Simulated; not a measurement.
Job for the program: R-CCSD(T)/aug-cc-pV(D+d)Z on CHN (SMILES C#N) with ghost functions, monomers drawn apart or pushed together. Files ending in .json are basis or fitting sets from the Basis Set Exchange.

Input:
```yaml
crystal:
  periodic: [false, false, false]
  atoms:
    - {symbol: C, position_ang: [0.57626914, 1.53751556, -0.61857918]}
    - {symbol: N, position_ang: [0.60171230, 1.15179999, 0.45781194]}
    - {symbol: H, position_ang: [0.55289692, 1.89771196, -1.62295007]}
basis:
  gaussian:
    orbitals: aug-cc-pV_D+d_Z.json
    ghost_atoms:
      - {symbol: O, position_ang: [0.38237722, -0.57955132, 4.64208515]}
      - {symbol: Si, position_ang: [-0.81903722, -1.62562872, 5.03970354]}
      - {symbol: H, position_ang: [0.40241789, -0.22760294, 3.74088098]}
      - {symbol: H, position_ang: [-2.16770158, -1.01829034, 4.89040707]}
      - {symbol: H, position_ang: [-0.60792481, -1.99452227, 6.45571644]}
      - {symbol: H, position_ang: [-0.79303807, -2.85688808, 4.20703630]}
magnetization: {spin_polarized: false}
correlation: {method: ccsd_t, electrons: outside_noble_gas}
scf: {lower_state_search: off}
```

Problem. Give the final energy of this run.

Solution. -93.2025 hartree (reference determinant -92.8883, T1 diagnostic 0.014).

Problem. How many basis functions does it have, and what does it roughly cost on one machine?

Solution. 146 functions; about 16 core-seconds (a rough figure).
